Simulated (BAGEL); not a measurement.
**C3H3NS (SMILES [C-]#[N+]C(C)=S) at RI-MP2/6-31G(d) (density fitting with qzvpp-jkfit, spherical functions)**

What is the energy change on altering one bond length of C3H3NS at RI-MP2/6-31G* (density fitting with qzvpp-jkfit, spherical functions)? 

The calculation is run with BAGEL 1.2.2.

### 1 Starting point

The species is C3H3NS (8 atoms), typed as a singlet with charge 0. As SMILES, `[C-]#[N+]C(C)=S`. The shape is that of a GFN2-xTB optimisation.

Bond lengths: C1–N2 1.172 Å, N2–C3 1.346 Å, C3–C4 1.491 Å, C3–S5 1.631 Å, C4–H6 1.090 Å, C4–H7 1.088 Å, C4–H8 1.090 Å. Angles: C1–N2–C3 178.0°, N2–C3–C4 116.2°, N2–C3–S5 119.8°, C4–C3–S5 124.0°, C3–C4–H6 109.5°, C3–C4–H7 111.5°, C3–C4–H8 109.5°, H6–C4–H7 109.5°, H6–C4–H8 107.2°, H7–C4–H8 109.5°.

### 2 The energy at RI-MP2/6-31G(d) (density fitting with qzvpp-jkfit, spherical functions)

job.json reads:

```json
{ "bagel" : [

{
  "title" : "molecule",
  "basis" : "6-31gs.json",
  "df_basis" : "qzvpp-jkfit",
  "angstrom" : true,
  "geometry" : [
    { "atom" : "C", "xyz" : [       2.334780,      -0.975430,       0.661500 ] },
    { "atom" : "N", "xyz" : [       1.425730,      -0.346560,       0.273370 ] },
    { "atom" : "C", "xyz" : [       0.411270,       0.412520,      -0.180080 ] },
    { "atom" : "C", "xyz" : [      -0.960130,      -0.141470,       0.004500 ] },
    { "atom" : "S", "xyz" : [       0.727030,       1.848570,      -0.886130 ] },
    { "atom" : "H", "xyz" : [      -1.557580,       0.554370,       0.592630 ] },
    { "atom" : "H", "xyz" : [      -0.935880,      -1.109720,       0.500380 ] },
    { "atom" : "H", "xyz" : [      -1.445210,      -0.242280,      -0.966170 ] }
  ]
},

{ "title" : "hf" },

{ "title" : "mp2", "ncore" : 9 }

]}
```

The basis set 6-31G* is read from a file made from the Basis Set Exchange's data (not shown).

The run is started by

```sh
$ BAGEL_NUM_THREADS=1 BAGEL job.json > job.out
```

Standard output:

```text
* using 1 threads per process

  ===============================================================
  ===============================================================

  *** Geometry ***

  { "atom" : "C", "xyz" : [      4.412095,     -1.843296,      1.250054 ] },
  { "atom" : "N", "xyz" : [      2.694239,     -0.654903,      0.516594 ] },
  { "atom" : "C", "xyz" : [      0.777188,      0.779550,     -0.340302 ] },
  { "atom" : "C", "xyz" : [     -1.814383,     -0.267340,      0.008504 ] },
  { "atom" : "S", "xyz" : [      1.373888,      3.493291,     -1.674543 ] },
  { "atom" : "H", "xyz" : [     -2.943400,      1.047607,      1.119908 ] },
  { "atom" : "H", "xyz" : [     -1.768557,     -2.097067,      0.945581 ] },
  { "atom" : "H", "xyz" : [     -2.731051,     -0.457843,     -1.825797 ] },

  Number of auxiliary basis functions:      484

  Since a DF basis is specified, we compute 2- and 3-index integrals:
    o Being stored without compression. Storage requirement is 0.025 GB

  Number of basis functions:       80
  Number of electrons      :       44

    * METHOD: MOLECULE                             0.59

  *** RHF ***

  === Nuclear Repulsion ===
   185.6170803017

      * DIIS with orbital gradients will be used.

  === RHF iteration (6-31gs.json) ===
      0       -567.13255532          0.01374140           0.11
      1       -567.22537878          0.00736544           0.11
      2       -567.24688748          0.00207185           0.11
      3       -567.24915682          0.00082374           0.11
      4       -567.24947396          0.00019518           0.11
      5       -567.24949713          0.00005477           0.10
      6       -567.24950047          0.00002592           0.11
      7       -567.24950129          0.00000650           0.13
      8       -567.24950136          0.00000354           0.13
      9       -567.24950138          0.00000183           0.13
     10       -567.24950138          0.00000085           0.13
     11       -567.24950139          0.00000030           0.09
     12       -567.24950139          0.00000013           0.08
     13       -567.24950139          0.00000006           0.08
     14       -567.24950139          0.00000003           0.08
     15       -567.24950139          0.00000002           0.09
     16       -567.24950139          0.00000001           0.09
    * SCF iteration converged.

    * Permanent dipole moment:
           (    1.057740,     0.480517,    -0.168927) a.u.

    * METHOD: HF                                   2.12

  *** RHF ***

  === Nuclear Repulsion ===
   185.6170803017

      * DIIS with orbital gradients will be used.

  === RHF iteration (6-31gs.json) ===
      0       -567.24950139          0.00000000           0.08
    * SCF iteration converged.

    * Permanent dipole moment:
           (    1.057740,     0.480517,    -0.168927) a.u.

  === DF-MP2 calculation ===

    * freezing 9 orbitals
    * 3-index integral transformation done
    * assembly done

      MP2 correlation energy:   -0.6372517514      0.07

      MP2 total energy:       -567.8867531368

    * METHOD: MP2                                  0.27

  ===============================================================
```

Run time: 3.9 s. Hardware: 1 thread of Intel Xeon at 2.50GHz (Skylake/Cascade Lake), shared host.

### 3 The distorted shape, same level

input.json reads:

```json
{ "bagel": [

{
  "title": "molecule",
  "basis": "6-31gs.json",
  "df_basis": "qzvpp-jkfit",
  "angstrom": "true",
  "geometry": [
    { "atom": "C", "xyz": [    2.287407,   -1.190880,    0.767428 ] },
    { "atom": "N", "xyz": [    1.378357,   -0.562010,    0.379298 ] },
    { "atom": "C", "xyz": [    0.363897,    0.197070,   -0.074152 ] },
    { "atom": "C", "xyz": [   -1.007503,   -0.356920,    0.110428 ] },
    { "atom": "S", "xyz": [    0.727030,    1.848570,   -0.886130 ] },
    { "atom": "H", "xyz": [   -1.604953,    0.338920,    0.698558 ] },
    { "atom": "H", "xyz": [   -0.983253,   -1.325170,    0.606308 ] },
    { "atom": "H", "xyz": [   -1.492583,   -0.457730,   -0.860242 ] }
  ]
},
{
  "title": "hf"
},
{
  "title": "mp2",
  "ncore": 9
}

]}
```

The basis set 6-31G* is read from a file made from the Basis Set Exchange's data (not shown).

The run is started by

```sh
$ BAGEL_NUM_THREADS=1 BAGEL input.json > input.out
```

Standard output:

```text
* using 1 threads per process

  ===============================================================
  ===============================================================

  *** Geometry ***

  { "atom" : "C", "xyz" : [      4.322573,     -2.250437,      1.450229 ] },
  { "atom" : "N", "xyz" : [      2.604717,     -1.062045,      0.716769 ] },
  { "atom" : "C", "xyz" : [      0.687666,      0.372408,     -0.140127 ] },
  { "atom" : "C", "xyz" : [     -1.903905,     -0.674481,      0.208679 ] },
  { "atom" : "S", "xyz" : [      1.373888,      3.493291,     -1.674543 ] },
  { "atom" : "H", "xyz" : [     -3.032922,      0.640466,      1.320083 ] },
  { "atom" : "H", "xyz" : [     -1.858079,     -2.504208,      1.145756 ] },
  { "atom" : "H", "xyz" : [     -2.820573,     -0.864984,     -1.625622 ] },

  Number of auxiliary basis functions:      484

  Since a DF basis is specified, we compute 2- and 3-index integrals:
    o Being stored without compression. Storage requirement is 0.025 GB

  Number of basis functions:       80
  Number of electrons      :       44

    * METHOD: MOLECULE                             0.66

  *** RHF ***

  === Nuclear Repulsion ===
   177.1842411620

      * DIIS with orbital gradients will be used.

  === RHF iteration (6-31gs.json) ===
      0       -567.08562110          0.01424279           0.13
      1       -567.18389424          0.00787803           0.09
      2       -567.21201829          0.00185394           0.11
      3       -567.21448600          0.00065349           0.10
      4       -567.21472349          0.00024298           0.12
      5       -567.21476651          0.00009816           0.12
      6       -567.21478000          0.00005242           0.11
      7       -567.21478818          0.00002455           0.13
      8       -567.21479012          0.00001049           0.09
      9       -567.21479036          0.00000497           0.11
     10       -567.21479041          0.00000207           0.11
     11       -567.21479041          0.00000090           0.14
     12       -567.21479041          0.00000026           0.10
     13       -567.21479041          0.00000011           0.10
     14       -567.21479041          0.00000006           0.11
     15       -567.21479041          0.00000003           0.09
     16       -567.21479041          0.00000002           0.07
     17       -567.21479041          0.00000001           0.09
    * SCF iteration converged.

    * Permanent dipole moment:
           (    1.101099,     0.967247,    -0.412601) a.u.

    * METHOD: HF                                   2.24

  *** RHF ***

  === Nuclear Repulsion ===
   177.1842411620

      * DIIS with orbital gradients will be used.

  === RHF iteration (6-31gs.json) ===
      0       -567.21479041          0.00000001           0.10
    * SCF iteration converged.

    * Permanent dipole moment:
           (    1.101099,     0.967247,    -0.412601) a.u.

  === DF-MP2 calculation ===

    * freezing 9 orbitals
    * 3-index integral transformation done
    * assembly done

      MP2 correlation energy:   -0.6385541394      0.07

      MP2 total energy:       -567.8533445509

    * METHOD: MP2                                  0.31

  ===============================================================
```

Run time: 3.9 s. Hardware: 1 thread of Intel Xeon at 2.50GHz (Skylake/Cascade Lake), shared host.

### 4 What came out

Level: RI-MP2/6-31G* (density fitting with qzvpp-jkfit, spherical functions), 9 core orbitals frozen.

```
                                                         quantity          value
                                        first shape: total energy  -567.88675 Eh
         first shape: correlation energy (9 core orbitals frozen)     -637.3 mEh
                                    distorted shape: total energy  -567.85334 Eh
     distorted shape: correlation energy (9 core orbitals frozen)     -638.6 mEh
energy change with the C3–S5 bond stretched from 1.631 to 1.876 Å       0.909 eV
```

What this shows: With the C3–S5 bond stretched from 1.631 to 1.876 Å the energy rises by 0.91 eV (87.7 kJ/mol). The first shape isn't relaxed at this level, so the change isn't measured from a minimum.
